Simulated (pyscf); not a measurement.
## Routes from `[F][CH]([F])[O][SiH2][O][SiH3]`

Candidate steps break at most two bonds and form at most two. Each was searched with GFN2-xTB (tblite) first. Single points on ωB97X-D3(BJ)/def2-SVP structures (PySCF, gas phase). Energies: ωB97M-D3(BJ)/def2-TZVP, kJ/mol, from the reactant's lowest minimum found, singlet surface; ΔG‡ with ideal gas, 1 atm, RRHO with modes under 100 cm⁻¹ raised to 100, one conformer, R ln 2 for chiral ones without a mode under 150 cm⁻¹.

```
products                       type    ΔE‡      ΔE  ΔG‡ 298 K  ΔG‡ 900 K  ν‡ (cm⁻¹)
----------------------  -----------  -----  ------  ---------  ---------  ---------
O=CH–F + F–SiH₂–O–SiH₃  elimination  131.6   -13.4      126.6      130.9       397i
O=C(F)–F + H₃Si–O–SiH₃  elimination  282.0  +173.2      269.2      270.9       467i
```

Plain bond fissions and candidates not yet searched are not listed, and one of them may be faster. Each barrier is that of the saddle found; lower ones may exist.
